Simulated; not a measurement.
# 1,1-elimination

Start structure (C2H8Si, singlet), relaxed at PBE0-D4/def2-TZVP:

```xyz
11
angstrom
Si -0.7094 -0.1107 -0.1097
C 0.5687 -1.4753 -0.0185
H -1.4018 -0.1647 -1.4294
H -1.7431 -0.3260 0.9435
C 0.0717 1.5752 0.1174
H 0.1058 -2.4559 -0.1511
H 1.3261 -1.3522 -0.7968
H 1.0757 -1.4701 0.9497
H 0.8192 1.7658 -0.6568
H -0.6795 2.3664 0.0624
H 0.5665 1.6474 1.0893
```

The step: C₂H₈Si (C[SiH2]C) → CH₄Si ([CH3][SiH]) + CH₄; bonds formed: C2–H3; bonds broken: Si1–C2, Si1–H3. Program: an electronic-structure code. Basis: def2-TZVPP and def2-QZVPP. Cores are frozen in the correlated methods. Extrapolation: Hartree–Fock as exp(−7.88 √X), correlation as X^−2.97. Energies below are by CCSD(T) at an estimated basis limit (MP2 extrapolated from triple and quadruple zeta, plus CCSD(T) − MP2 in triple zeta).

(1) What are the electronic barrier and the energy of the step, from the start structure to the end structure? (Judge from chemistry; the value comes from the calculation.)

The T1 diagnostic stays at or below 0.014. The restricted Hartree–Fock reference is unstable towards an unrestricted one at one or more of these structures.

Results:

(1) By the calculation: Barrier 75.51 kcal/mol; step energy 53.04 kcal/mol (uphill); reverse barrier, their difference, 22.47 kcal/mol. Barrier and step energy count from the start structure, the reverse barrier from the end structure.

The saddle point: One imaginary mode of 1224i cm⁻¹.
```tsv
pair	start (Å)	saddle (Å)	end (Å)
C2–H3	2.76	1.50	1.11
Si1–C2	1.87	2.24	2.98
Si1–H3	1.49	1.52	2.25
```

Zero-point energy (harmonic, PBE0-D4): ZPE is 56.46 kcal/mol at the start and 54.78 kcal/mol at the saddle, so the barrier goes from 75.51 to 73.82 kcal/mol.

First-order rate constant out of the start structure at 898 K by transition-state theory, with harmonic vibrational free energies alone and no tunnelling: ΔA‡ = 72.95 kcal/mol, so k = (kB T/h) exp(−ΔA‡/kB T) ≈ 10^-4 s⁻¹ (an order of magnitude at best: rotation, the number of equivalent paths and anharmonicity are left out).

Losses and insertions of silylenes and their heavier kin drive the gas-phase chemistry of silicon and germanium vapour deposition.

Labels in which every atom is bracketed show which atoms are joined, not bond orders.

For scale, one of the runs: CCSD(T)/def2-TZVPP, 216 basis functions, launched by `dft run in.yaml --threads 2 --pin off --events-out ev --progress --plain --max-ram 4352MiB`. The run took 64 s on 2 CPU threads of an Arm Neoverse V2 (shared host), with 3.1 GiB of host memory at its peak.
